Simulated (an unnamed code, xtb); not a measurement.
**Isomers of CO2S2 in order of energy**

4 gas-phase structures of CO2S2, found in a search over its isomers (lower ones may exist). Each was relaxed with GFN2-xTB; where two conformers were screened, the lower at r2SCAN-D4/def2-SVP is listed:

A. `S=C1OSO1`, a singlet
B. `O=C1SOS1`, a singlet
C. `O=C1OSS1`, a singlet
D. `O=C1S[S@@]1=O`, a singlet

**Question.** Make a reasoned guess at their ranking by r2SCAN-D4/def2-SVP single-point energy.

**Answer.** Calculated order at r2SCAN-D4/def2-SVP: C (0.0), D (16.7), B (20.3), A (28.2) kcal/mol.

Energies above the lowest of each column, in kcal/mol; the last columns are at PBE-D3(BJ)/def2-SVP geometries and were run for some of them only (a dash: not run or not comparable):

```json
{"structure": "C", "GFN2-xTB": "0.0", "HF/STO-3G": "0.0", "r2SCAN-D4/def2-SVP": "0.0", "PBE-D3(BJ)/def2-SVP": "0.0", "CCSD(T)/def2-SVP + ΔMP2/def2-TZVPP": "0.0"}
{"structure": "D", "GFN2-xTB": "14.3", "HF/STO-3G": "115.0", "r2SCAN-D4/def2-SVP": "16.7", "PBE-D3(BJ)/def2-SVP": "11.6", "CCSD(T)/def2-SVP + ΔMP2/def2-TZVPP": "11.9"}
{"structure": "B", "GFN2-xTB": "25.6", "HF/STO-3G": "13.4", "r2SCAN-D4/def2-SVP": "20.3", "PBE-D3(BJ)/def2-SVP": "20.4", "CCSD(T)/def2-SVP + ΔMP2/def2-TZVPP": "18.5"}
{"structure": "A", "GFN2-xTB": "25.2", "HF/STO-3G": "22.5", "r2SCAN-D4/def2-SVP": "28.2", "PBE-D3(BJ)/def2-SVP": "–", "CCSD(T)/def2-SVP + ΔMP2/def2-TZVPP": "–"}
```

Every level run on C puts it lowest or level with the lowest. Some further structures that were screened fall inside this span and aren't listed. Frequencies (PBE-D3(BJ)/def2-SVP) were run for B, C, D alone. The ΔMP2 step shifts differences by up to 9.3 kcal/mol, which makes them less sure. Large T1 diagnostics make some coupled-cluster values less sure. ΔMP2 is the change of the MP2 energy from the smaller to the larger basis.

Over these structures GFN2-xTB departs from r2SCAN-D4/def2-SVP by 2.6 kcal/mol on average once a common shift is removed. The r2SCAN-D4/def2-SVP energy: about 3.5 s on a shared host (unnamed code, xtb 6.7.1).
